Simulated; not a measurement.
## Hydrogen abstraction

Start structure (SiH5O2, doublet), relaxed at PBE0-D4/def2-TZVP:

H1  (-0.423, -0.772, -0.229)
O2  (0.201, -0.219, -0.715)
Si3  (0.774, 1.135, 0.012)
O4  (-1.663, -2.073, 0.470)
H5  (-0.317, 2.089, 0.359)
H6  (1.518, 0.826, 1.266)
H7  (1.695, 1.777, -0.957)
H8  (-1.785, -2.763, -0.207)
(Å)

The step: SiH₄O ([OH][SiH3]) + OH → SiH₃O ([O][SiH3]) + H₂O; bonds formed: H1–O4; bonds broken: H1–O2. Program: an electronic-structure code. Basis: def2-TZVPP and def2-QZVPP. Cores are frozen in the correlated methods; orbitals are unrestricted. Extrapolation: Hartree–Fock as exp(−7.88 √X), correlation as X^−2.97. Energies below are by CCSD(T) at an estimated basis limit (MP2 extrapolated from triple and quadruple zeta, plus CCSD(T) − MP2 in triple zeta).

What are the electronic barrier and the energy of the step, from the start structure to the end structure? (To be estimated.)

Computed: Barrier 0.552 eV; step energy 0.005 eV (uphill); reverse barrier, their difference, 0.547 eV. Barrier and step energy count from the start structure, the reverse barrier from the end structure.

The saddle point: One imaginary mode of 1479i cm⁻¹.
```tsv
pair	start (Å)	saddle (Å)	end (Å)
H1–O4	1.93	1.18	0.96
H1–O2	0.97	1.14	2.47
```

Zero-point energy (harmonic, PBE0-D4): ZPE is 1.326 eV at the start and 1.238 eV at the saddle, so the barrier goes from 0.552 to 0.465 eV.

The T1 diagnostic stays at or below 0.031. ⟨S²⟩ of the unrestricted Hartree–Fock references: 0.76 to 0.79 (a pure state has 0.75).

Radical steps of this kind take place in plasma deposition and etching.

Labels in which every atom is bracketed show which atoms are joined, not bond orders.

For scale, one of the runs: CCSD(T)/def2-TZVPP, 174 basis functions (an equivalent command: `dft run in.yaml --threads 4`). Hardware: 4 CPU threads, shared host. Wall time 98 s; peak host memory 3.9 GiB.
